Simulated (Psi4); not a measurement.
# H3O+ (oxonium) at PBE/cc-pVDZ (density fitting with cc-pvqz-jkfit, sweep point 5)

Aim: the vertical ionisation energy of H3O+ (oxonium) at PBE/cc-pVDZ (density fitting with cc-pvqz-jkfit, sweep point 5), from 2 runs. The job is set up through a Python script.

The results are computed with Psi4 1.11.

## (1) Starting point

The species is H3O+ (4 atoms), meant as a singlet with charge +1. SMILES: `[OH3+]`. The shape is that of a GFN2-xTB optimisation.

Bond lengths: O1–H2 0.983 Å, O1–H3 0.983 Å, O1–H4 0.984 Å. Angles: H2–O1–H3 112.0°, H2–O1–H4 112.0°, H3–O1–H4 112.0°.

## (2) A single-point energy at PBE/cc-pVDZ (density fitting with cc-pvqz-jkfit, sweep point 5)

h3o.py

```python
import psi4

psi4.set_memory(1600000000)
psi4.set_num_threads(1)
psi4.core.set_output_file('run.log', False)

molecule = psi4.geometry("""
1 1
O      0.37048081    -0.11531109    -0.10752542
H      0.40483603     1.73748979     0.03112379
H     -0.78123168    -0.69281139    -1.44692550
H      0.00591484    -0.92936731     1.52334602
units au
symmetry c1
""")

options = {'basis': 'cc-pVDZ', 'reference': 'rks', 'puream': True, 'scf_type': 'df', 'dft_radial_points': 99, 'dft_spherical_points': 590, 'df_basis_scf': 'cc-pvqz-jkfit'}
psi4.set_options(options)

result, w = psi4.energy("pbe", return_wfn=True)
print(f'total energy {result:.8f} hartree = {result * 27.211386:.5f} eV')
```

Launch:

```
python h3o.py
```

run.log, shortened:

```text
[...]
  Running in c1 symmetry.
[...]
  Nuclear repulsion =   13.886771319558083
[...]
  Multiplicity = 1
[...]
  Nalpha       = 5
  Nbeta        = 5
[...]
    Number of basis functions: 29
[...]
   @DF-RKS iter   1:   -76.54428012733686    2.37268e-01   1.62807e-02 DIIS/ADIIS
[...]
   @DF-RKS iter   6:   -76.61897203517998   -4.42246e-08   2.35275e-07 DIIS
[...]
    Orbital Energies [Eh]
    ---------------------
    Doubly Occupied:
       1A    -19.198979     2A     -1.358669     3A     -0.876837
       4A     -0.876736     5A     -0.677539
[...]
  @DF-RKS Final Energy:   -76.61897203517998
   => Energetics <=
    Nuclear Repulsion Energy =             13.8867713195580826
    One-Electron Energy =                -128.3833053167245168
    Two-Electron Energy =                  47.1994547097102028
    DFT Exchange-Correlation Energy =      -9.3218927477237550
    Empirical Dispersion Energy =           0.0000000000000000
    VV10 Nonlocal Energy =                  0.0000000000000000
    Total Energy =                        -76.6189720351799792
[...]
 Multipole Moments:
 ------------------------------------------------------------------------------------
     Multipole            Electronic (a.u.)      Nuclear  (a.u.)        Total (a.u.)
 ------------------------------------------------------------------------------------
 L = 1.  Multiply by 2.5417464519 to convert [e a0] to [Debye]
 Dipole X            :          0.0152455           -0.6180902           -0.6028447
 Dipole Y            :         -0.0047553            0.1923788            0.1876235
 Dipole Z            :         -0.0044161            0.1793975            0.1749814
 Magnitude           :                                                    0.6551663
[...]
```

Standard output:

```text
total energy -76.61897204 hartree = -2084.90842 eV
```

Wall time 4.2 s (1 thread of AMD EPYC 7B13 (Zen 3), shared host); peak memory 0.41 GiB.

## (3) Doublet [H3O]2+, same level

calc.py

```python
import psi4

psi4.set_memory('1600 MB')
psi4.set_num_threads(1)
psi4.core.set_output_file('run.log', False)

mol = psi4.geometry("""
2 2
O      0.37048081    -0.11531109    -0.10752542
H      0.40483603     1.73748979     0.03112379
H     -0.78123168    -0.69281139    -1.44692550
H      0.00591484    -0.92936731     1.52334602
units bohr
symmetry c1
""")

options = {'reference': 'uks', 'puream': True, 'scf_type': 'df', 'dft_radial_points': 99, 'dft_spherical_points': 590, 'df_basis_scf': 'cc-pvqz-jkfit', 'maxiter': 150}
psi4.set_options(options)

e = psi4.energy('pbe/cc-pVDZ', molecule=mol)
print(f'pbe/cc-pVDZ energy: {e:.10f} Eh')
```

Launch:

```
python calc.py
```

run.log, shortened:

```text
[...]
  Running in c1 symmetry.
[...]
  Nuclear repulsion =   13.886771319558083
[...]
  Multiplicity = 2
[...]
  Nalpha       = 5
  Nbeta        = 4
[...]
    Number of basis functions: 29
[...]
   @DF-UKS iter   1:   -75.69833877441752    1.08321e+00   4.78059e-03 DIIS/ADIIS
[...]
   @DF-UKS iter   7:   -75.70882768582530   -4.99293e-09   2.47014e-07 DIIS
[...]
   @S^2 Observed:                7.520376835E-01
[...]
    Orbital Energies [Eh]
    ---------------------
    Alpha Occupied:
       1A    -19.803788     2A     -1.900019     3A     -1.378181
       4A     -1.378074     5A     -1.286488
    Alpha Virtual:
       6A     -0.639878     7A     -0.557693     8A     -0.557541
       9A     -0.179641    10A     -0.179594    11A     -0.128963
      12A     -0.018548    13A      0.154732    14A      0.154742
      15A      0.316879    16A      0.316956    17A      0.568494
      18A      0.696018    19A      0.992128    20A      0.992161
      21A      1.024591    22A      1.233201    23A      1.233554
      24A      1.403029    25A      2.085596    26A      2.085622
[...]
  @DF-UKS Final Energy:   -75.70882768582530
   => Energetics <=
    Nuclear Repulsion Energy =             13.8867713195580826
    One-Electron Energy =                -122.7408676518267185
    Two-Electron Energy =                  42.0682923121093211
    DFT Exchange-Correlation Energy =      -8.9230236656659869
    Empirical Dispersion Energy =           0.0000000000000000
    VV10 Nonlocal Energy =                  0.0000000000000000
    Total Energy =                        -75.7088276858252982
[...]
 Multipole Moments:
 ------------------------------------------------------------------------------------
     Multipole            Electronic (a.u.)      Nuclear  (a.u.)        Total (a.u.)
 ------------------------------------------------------------------------------------
 L = 1.  Multiply by 2.5417464519 to convert [e a0] to [Debye]
 Dipole X            :          0.0535030           -0.6180902           -0.5645872
 Dipole Y            :         -0.0167977            0.1923788            0.1755811
 Dipole Z            :         -0.0154127            0.1793975            0.1639848
 Magnitude           :                                                    0.6135784
[...]
```

Standard output:

```text
pbe/cc-pVDZ energy: -75.7088276858 Eh
```

Wall time 5.7 s (1 thread of AMD EPYC 7B13 (Zen 3), shared host); peak memory 0.41 GiB.

## (4) Outcome

Level: PBE/cc-pVDZ (density fitting with cc-pvqz-jkfit, sweep point 5).

```
                                            quantity         value
                          singlet H3O+: total energy  -76.61897 Eh
                           singlet H3O+: HOMO energy     -18.44 eV
                           singlet H3O+: LUMO energy      -7.92 eV
                         singlet H3O+: HOMO–LUMO gap      10.51 eV
                       doublet [H3O]2+: total energy  -75.70883 Eh
 doublet [H3O]2+: HOMO energy (highest over α and β)     -35.01 eV
  doublet [H3O]2+: LUMO energy (lowest over α and β)     -30.81 eV
                               doublet [H3O]2+: ⟨S²⟩         0.752
vertical ionisation energy (to the doublet dication)     24.766 eV
```

In words: The vertical ionisation energy comes to 24.77 eV (571 kcal/mol). −ε(HOMO) before ionisation, 18.44 eV, is 6.33 eV below this ionisation energy.
